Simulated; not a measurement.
# RuH2⁺, doublet: the ladder up to RCCSDTQ

Geometry: that of the RuH2, singlet, kept fixed.

```tsv
atom	x (Å)	y (Å)	z (Å)
Ru	0.0000	-0.0215	0.0000
H	0.0000	1.0780	-1.0922
H	0.0000	1.0780	1.0922
```

Basis def2-SVP with its core potentials. Correlated methods freeze the noble-gas cores, which leaves 9 electrons in 37 orbitals. R marks a restricted (for open shells ROHF) determinant, U an unrestricted one. Active spaces: valence = (9e, 8o) chosen from the atoms' valence shells. No spin–orbit coupling is included; scalar relativity enters through the core potentials alone. The metal's outer-core shells are frozen, which leaves out core–valence correlation.

Full CI isn't at hand for all of this; RCCSDTQ serves as the reference, and is uncertain by about the last step of the cluster series. The frozen core follows each run's orbitals, which can shift R against U totals by a few meV for light atoms and by up to 0.1 eV past Ca.

For open shells CISD is restricted-active-space CI with the open shells as a complete middle space.

* UHF ⟨S²⟩: 1.646
* ⟨S²⟩ of the determinant under UCCSD: 1.766
* T1 diagnostic (RCCSD): 0.0506
* largest doubles amplitude (RCCSD): 0.065

```csv
level,E − E(RCCSDTQ) (kJ/mol),share of correlation (%),wall time
RHF,572.4,0.00,–
RMP2,90.8,84.15,–
CISD,67.6,88.18,3.1 s
RCCSD,26.1,95.44,–
RCCSD(T),6.0,98.96,14 s
RCCSDT,1.8,99.69,–
RCCSDT(Q),0.3,99.95,32 s
CASSCF (valence space),372.9,34.85,–
NEVPT2 (valence space),61.6,89.23,4 s
MRCISD (valence space),22.0,96.15,–
MRCISD+Q (valence space),5.1,99.11,4.9 s
```

The correlation energy at RCCSDTQ, counted from RHF, is -5.932 eV. That run took 2.3 min on 2 threads of AMD EPYC 7R13 with a shared H100 80 GB, shared host.

Run but not shown, since their state or frozen core can't be matched to the reference's or they repeat it: UHF, UMP2, UCCSD, UCCSD(T), UCCSDT, UCCSDT(Q).

Times hold each run's SCF and search for its determinant on a shared host, so for small cases they say little of a method's own cost; they ran on 1 thread of AMD EPYC 7R13.

Unrestricted levels hold only the spin's projection, and here they fall towards a lower state of higher spin.

Natural occupations of CASSCF (valence space) about the gap: 1.941 1.939 1.921 1.915 1.034 0.129 0.096 0.025; effectively unpaired electrons, Σ n²(2−n)², 1.17.
